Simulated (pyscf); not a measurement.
Optimised with ωB97X-D3(BJ)/def2-SVP in PySCF.

### Question
Estimate by transition-state theory the rate constant of F–Si(F)(O–SiH₃)–O–SiH₃ (SMILES F[Si](F)(O[SiH3])O[SiH3]) + H₂O (SMILES O) -> HO–Si(F)(O–SiH₃)–O–SiH₃ (SMILES O[Si](F)(O[SiH3])O[SiH3]) + HF (SMILES F) (singlet surface; F–Si, H–O broken, O–Si, F–H formed) at 900 K, with ωB97M-D3(BJ)/def2-TZVP energies (ideal gas, 1 atm, RRHO with modes under 100 cm⁻¹ raised to 100, one conformer, R ln 2 for rigid chiral ones; no tunnelling).

### Answer
The electronic barrier is 21.8 kcal/mol and the thermal terms add +37.6, so ΔG‡ = 59.4 kcal/mol. With k_BT/h = 1.88e+13 s⁻¹ and RT = 1.788 kcal/mol, and a volume of 1.23e-19 cm³ per molecule at 1 atm, k = 8.5e-21 cm³ molecule⁻¹ s⁻¹. Wigner's tunnelling factor for 560i cm⁻¹ would be 1.03. A shift of 1 kcal/mol in the barrier changes k by a factor 1.7. On the product side the descent ends in a bound adduct, 8.9 kcal/mol under the separated species and 22.2 kcal/mol under the saddle at ωB97X-D3(BJ)/def2-TZVP. One saddle was located; it need not be the lowest between these sides. The optimised F–Si(F)(O–SiH₃)–O–SiH₃ keeps two small imaginary modes (27i and 23i cm⁻¹), so it is not a strict minimum and its thermal terms are rough.
